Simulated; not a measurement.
# Volume per atom (Å³) in related cells

A. Al (fcc, Fm-3m)
B. Al2Cu (I4/mcm)

Computed with an electronic-structure code (plane waves, PAW), the program's default PAW set. Each column's cells are at rest at that level. No structure search was made; lower ones may exist.

```csv
cell,PBE,r2SCAN (own geometry)
A,16.50,15.94
B,14.92,14.40
```

With PBE the value of A exceeds that of B by 1.58 Å³. With r2SCAN (own geometry) the value of A exceeds that of B by 1.54 Å³.

The program is a quantum-chemistry and plane-wave code.
